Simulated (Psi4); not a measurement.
**C4H4O (furan) at CCSD/def2-SVP**

Aim: the energy change on altering one bond length of C4H4O (furan) at CCSD/def2-SVP, from 2 runs. 

Program for the calculation: Psi4 1.11.

### 1 The system as given

C4H4O has 9 atoms, charge 0, and is taken as a singlet. SMILES: `c1ccoc1`. Geometry: relaxed at PBE0-D4/def2-TZVP.

Bond lengths: C1–C2 1.427 Å, C2–C3 1.353 Å, C3–O4 1.351 Å, C1–C5 1.353 Å, O4–C5 1.351 Å, C1–H6 1.078 Å, C2–H7 1.078 Å, C3–H8 1.077 Å, C5–H9 1.077 Å. Some angles: C1–C2–C3 106.0°, C2–C1–C5 106.0°, C2–C3–O4 110.5°, C3–O4–C5 107.0°, C1–C5–O4 110.5°, C1–C2–H7 127.6°, C3–C2–H7 126.5°, C2–C1–H6 127.6°, C5–C1–H6 126.5°, C2–C3–H8 133.4°.

### 2 The energy at CCSD/def2-SVP

Contents of job.py:

```python
import psi4

psi4.set_memory(1600000000)
psi4.set_num_threads(1)
psi4.core.set_output_file('psi4.out', False)

m = psi4.geometry("""
0 1
C
C 1 1.427241
C 2 1.353038 1 105.97175
O 3 1.351026 2 110.54397 1 0.02045
C 4 1.351125 3 106.97216 2 0.00097
H 1 1.07812 5 126.47466 4 -179.98944
H 2 1.078165 3 126.47256 4 -179.99805
H 3 1.077255 4 116.04578 5 -179.9941
H 5 1.077245 4 116.04029 3 179.99709
symmetry c1
no_reorient
no_com
""")

psi4.set_options(dict(basis='def2-SVP', puream=True, e_convergence=1e-09, d_convergence=1e-08, scf_type='pk', num_frozen_docc=5))

e = psi4.energy("ccsd")
print(f'total energy {e:.8f} hartree = {e * 27.211386:.5f} eV')
for k, v in sorted(psi4.core.scalar_variables().items()):
    print(f'{k:45s} {v:18.10f}')
```

Launch:

```sh
$ python job.py
```

psi4.out:

```text
=> Loading Basis Set <=

    Name: DEF2-SVP
    Role: ORBITAL
    Keyword: BASIS

         ---------------------------------------------------------
                                   SCF
                              RHF Reference
                        1 Threads,   1525 MiB Core
         ---------------------------------------------------------

  ==> Geometry <==

    Molecular point group: c1
    Full point group: C1

    Geometry (in Angstrom), charge = 0, multiplicity = 1:

       Center              X                  Y                   Z               Mass
    ------------   -----------------  -----------------  -----------------  -----------------
         C           -0.000250336552     0.981743921749    -0.713668535612    12.000000000000
         C           -0.000250336552     0.981743921749     0.713572464388    12.000000000000
         C           -0.000250336552    -0.319063406676     1.085878956083    12.000000000000
[... 5 lines of this table left out ...]
         H            0.000945597415    -0.815614794549    -2.041855473027     1.007825032230

  Running in c1 symmetry.

  Rotational constants: A =      0.31980  B =      0.31285  C =      0.15814 [cm^-1]
  Rotational constants: A =   9587.42212  B =   9378.93801  C =   4741.01723 [MHz]
  Nuclear repulsion =  161.791667065026473

[... 74 lines left out ...]
   @RHF iter   1:  -228.37393812522660   -2.28969e-01   3.93042e-03 DIIS/ADIIS
[... 2 lines left out ...]
   @RHF iter   4:  -228.45440546466665   -1.31398e-03   1.86694e-04 DIIS/ADIIS
[... 2 lines left out ...]
   @RHF iter   7:  -228.45455814848012   -2.79926e-06   6.64788e-06 DIIS
[... 2 lines left out ...]
   @RHF iter  10:  -228.45455886951683   -6.91443e-10   6.16561e-08 DIIS
[... 2 lines left out ...]
  Energy and wave function converged.
[... 33 lines left out ...]
    Nuclear Repulsion Energy =            161.7916670650264734
[... 2 lines left out ...]
    Total Energy =                       -228.4545588695610832
[... 16 lines left out ...]
 Dipole Z            :         -0.0000445           -0.0000064           -0.0000510
[... 93 lines left out ...]
	Nuclear Rep. energy          =    161.79166706502647
[... 2 lines left out ...]
	Two-electron energy          =    104.63574093455728
[... 21 lines left out ...]
    E_Convergence   =     1.0e-09
[... 28 lines left out ...]
    Iterations converged.

    Largest TIA Amplitudes:
              6   0        -0.0299296776
             12  15         0.0278316677
             11   0         0.0273868444
             11  14         0.0150461360
             11  18         0.0130927590
             12   3        -0.0124685275
             10   6         0.0092258700
             12  34        -0.0088612987
             10  19         0.0086283778
              6  14         0.0086006281

    Largest TIjAb Amplitudes:
     12  12   0   0        -0.0871670114
     11  12   0   3        -0.0529982721
     12  11   3   0        -0.0529982721
     12  12   3   3        -0.0527668322
     11  11   3   3        -0.0511705242
     11  11   0   0        -0.0477350035
      6   6   0   0        -0.0315976180
      6  12   3   0        -0.0263665256
     12   6   0   3        -0.0263665256
     12  12   0  18        -0.0226490417

    SCF energy       (wfn)                    = -228.454558869561083
    Reference energy (file100)                = -228.454558869559577

    Opposite-spin MP2 correlation energy      =   -0.519538321244963
    Same-spin MP2 correlation energy          =   -0.184115729447823
    Singles MP2 correlation energy            =   -0.000000000000000
    MP2 correlation energy                    =   -0.703654050692786
      * MP2 total energy                      = -229.158212920252367

    Opposite-spin CCSD correlation energy     =   -0.568019633012756
    Same-spin CCSD correlation energy         =   -0.163860764033294
    Singles CCSD correlation energy           =    0.000000000000000
    CCSD correlation energy                   =   -0.731880397046050
      * CCSD total energy                     = -229.186439266605618
```

The script printed:

```text
total energy -229.18643927 hartree = -6236.48066 eV
CC D1 DIAGNOSTIC                                    0.0432700662
CC D2 DIAGNOSTIC                                    0.1872749916
CC NEW D1 DIAGNOSTIC                                0.0432700662
CC T1 DIAGNOSTIC                                    0.0130663667
CCSD CORRELATION ENERGY                            -0.7318803970
CCSD DOUBLES ENERGY                                -0.7318803970
CCSD ITERATIONS                                    17.0000000000
CCSD OPPOSITE-SPIN CORRELATION ENERGY              -0.5680196330
CCSD SAME-SPIN CORRELATION ENERGY                  -0.1638607640
CCSD SINGLES ENERGY                                 0.0000000000
CCSD TOTAL ENERGY                                -229.1864392666
CURRENT CORRELATION ENERGY                         -0.7318803970
CURRENT ENERGY                                   -229.1864392666
CURRENT REFERENCE ENERGY                         -228.4545588696
DD SOLVATION ENERGY                                 0.0000000000
HF KINETIC ENERGY                                 227.5543596764
HF POTENTIAL ENERGY                              -456.0089185459
HF TOTAL ENERGY                                  -228.4545588696
HF VIRIAL RATIO                                     2.0039559743
MP2 CORRELATION ENERGY                             -0.7036540507
MP2 DOUBLES ENERGY                                 -0.7036540507
MP2 OPPOSITE-SPIN CORRELATION ENERGY               -0.5195383212
MP2 SAME-SPIN CORRELATION ENERGY                   -0.1841157294
MP2 SINGLES ENERGY                                 -0.0000000000
MP2 TOTAL ENERGY                                 -229.1582129203
NUCLEAR REPULSION ENERGY                          161.7916670650
ONE-ELECTRON ENERGY                              -630.1454578411
PCM POLARIZATION ENERGY                             0.0000000000
PE ENERGY                                           0.0000000000
SCF ITERATION ENERGY                             -228.4545588696
SCF ITERATIONS                                     12.0000000000
SCF TOTAL ENERGY                                 -228.4545588696
TWO-ELECTRON ENERGY                               239.8992319065
```

Wall time 17 s (1 thread of AMD EPYC 9R45 (Zen 5), shared host); peak memory 0.6 GiB.

### 3 The distorted shape, same level

Contents of c4h4o.in:

```
memory 1.6 GB

molecule molecule1 {
  0 1
  C
  C 1 r2
  C 2 r3 1 a3
  O 3 r4 2 a4 1 d4
  C 4 r5 3 a5 2 d5
  H 1 r6 5 a6 4 d6
  H 2 r7 3 a7 4 d7
  H 3 r8 4 a8 5 d8
  H 5 r9 4 a9 3 d9

  r2 = 1.427241
  r3 = 1.353038
  a3 = 105.97175
  r4 = 1.351026
  a4 = 110.54397
  d4 = 0.02045
  r5 = 1.351125
  a5 = 106.97216
  d5 = 0.00097
  r6 = 1.07812
  a6 = 126.47466
  d6 = -179.98944
  r7 = 1.078165
  a7 = 126.47256
  d7 = -179.99805
  r8 = 1.077255
  a8 = 116.04578
  d8 = -179.9941
  r9 = 1.6159
  a9 = 116.04028
  d9 = 179.9971
  symmetry c1
}

set {
  basis def2-SVP
  puream true
  e_convergence 1e-09
  d_convergence 1e-08
  scf_type pk
  num_frozen_docc 5
}

e_tot, wfn = energy("ccsd", return_wfn=True)
```

Launch:

```sh
$ psi4 c4h4o.in c4h4o.out -n 1
```

c4h4o.out:

```text
Psi4 1.11 release

   => Loading Basis Set <=

    Name: DEF2-SVP
    Role: ORBITAL
    Keyword: BASIS

         ---------------------------------------------------------
                                   SCF
                              RHF Reference
                        1 Threads,   1525 MiB Core
         ---------------------------------------------------------

  ==> Geometry <==

    Molecular point group: c1
    Full point group: C1

    Geometry (in Angstrom), charge = 0, multiplicity = 1:

       Center              X                  Y                   Z               Mass
    ------------   -----------------  -----------------  -----------------  -----------------
         C           -0.000253509646     0.985422343850    -0.706586552793    12.000000000000
         C           -0.000253509646     0.985422343850     0.720654447207    12.000000000000
         C           -0.000253509646    -0.315384984575     1.092960938902    12.000000000000
[... 5 lines of this table left out ...]
         H            0.001156601946    -1.060222656040    -2.512793452692     1.007825032230

  Running in c1 symmetry.

  Rotational constants: A =      0.31466  B =      0.30272  C =      0.15429 [cm^-1]
  Rotational constants: A =   9433.29414  B =   9075.37579  C =   4625.43726 [MHz]
  Nuclear repulsion =  159.854815001741315

[... 71 lines left out ...]
                        Total Energy        Delta E     RMS |[F,P]|
[... 3 lines left out ...]
   @RHF iter   2:  -228.34202538615227   -7.51970e-02   2.04667e-03 DIIS/ADIIS
[... 2 lines left out ...]
   @RHF iter   5:  -228.36063769729364   -1.94709e-04   4.34602e-05 DIIS
[... 2 lines left out ...]
   @RHF iter   8:  -228.36066280953045   -9.48935e-07   2.75949e-06 DIIS
[... 2 lines left out ...]
   @RHF iter  11:  -228.36066295303252   -1.41097e-09   1.27410e-07 DIIS
[... 2 lines left out ...]
  Energy and wave function converged.
[... 33 lines left out ...]
    Nuclear Repulsion Energy =            159.8548150017413150
[... 2 lines left out ...]
    Total Energy =                       -228.3606629532504257
[... 16 lines left out ...]
 Dipole Z            :          0.4966727           -0.4215450            0.0751278
[... 93 lines left out ...]
	Nuclear Rep. energy          =    159.85481500174131
[... 2 lines left out ...]
	Two-electron energy          =    103.40721131128366
[... 21 lines left out ...]
    E_Convergence   =     1.0e-09
[... 28 lines left out ...]
    Iterations converged.

    Largest TIA Amplitudes:
              6   1        -0.0292427572
             11   1         0.0276739909
             12  16         0.0273347643
             11  15        -0.0145071091
             11  18         0.0131201696
             12   3         0.0120854792
             10  28        -0.0115451496
             10  19         0.0087614527
              6  15        -0.0082505681
             10   9        -0.0069907440

    Largest TIjAb Amplitudes:
     10  10   0   0        -0.1156028689
     12  12   1   1        -0.0870777751
     12  12   3   3        -0.0532317826
     11  12   1   3         0.0529317460
     12  11   3   1         0.0529317460
     11  11   3   3        -0.0509340958
     11  11   1   1        -0.0474037301
     10  10   0  11        -0.0335110821
     10  10  11   0        -0.0335110821
     10  10   0  14         0.0327908969

    SCF energy       (wfn)                    = -228.360662953250426
    Reference energy (file100)                = -228.360662953250255

    Opposite-spin MP2 correlation energy      =   -0.528762786736180
    Same-spin MP2 correlation energy          =   -0.185786880449424
    Singles MP2 correlation energy            =   -0.000000000000000
    MP2 correlation energy                    =   -0.714549667185604
      * MP2 total energy                      = -229.075212620435849

    Opposite-spin CCSD correlation energy     =   -0.581447901394047
    Same-spin CCSD correlation energy         =   -0.163311041478562
    Singles CCSD correlation energy           =    0.000000000000000
    CCSD correlation energy                   =   -0.744758942872609
      * CCSD total energy                     = -229.105421896122863

    Psi4 run time: 0:00:17.33
```

It took 18 s on 1 thread of AMD EPYC 9R45 (Zen 5), shared host; peak memory 0.6 GiB.

### 4 Summary of results

Level: CCSD/def2-SVP, 5 core orbitals frozen.

| quantity | value |
| --- | --- |
| first shape: total energy | -229.18644 Eh |
| first shape: HOMO energy (Hartree–Fock orbitals) | -8.79 eV |
| first shape: LUMO energy (Hartree–Fock orbitals) | 4.35 eV |
| first shape: HOMO–LUMO gap (Hartree–Fock orbitals) | 13.14 eV |
| first shape: correlation energy (5 core orbitals frozen) | -731.9 mEh |
| first shape: T1 diagnostic | 0.013 |
| distorted shape: total energy | -229.10542 Eh |
| distorted shape: HOMO energy (Hartree–Fock orbitals) | -8.90 eV |
| distorted shape: LUMO energy (Hartree–Fock orbitals) | 3.26 eV |
| distorted shape: HOMO–LUMO gap (Hartree–Fock orbitals) | 12.16 eV |
| distorted shape: correlation energy (5 core orbitals frozen) | -744.8 mEh |
| distorted shape: T1 diagnostic | 0.014 |
| energy change with the C5–H9 bond stretched from 1.077 to 1.616 Å | 2.205 eV |

In words: One bond (distorted shape) is far stretched, which a spin-restricted single reference describes badly; a broken-symmetry solution may lie lower. With the C5–H9 bond stretched from 1.077 to 1.616 Å the energy rises by 2.20 eV (51 kcal/mol). The first shape isn't relaxed at this level, so the change isn't measured from a minimum. A restricted reference can't describe the breaking bond well at this length.
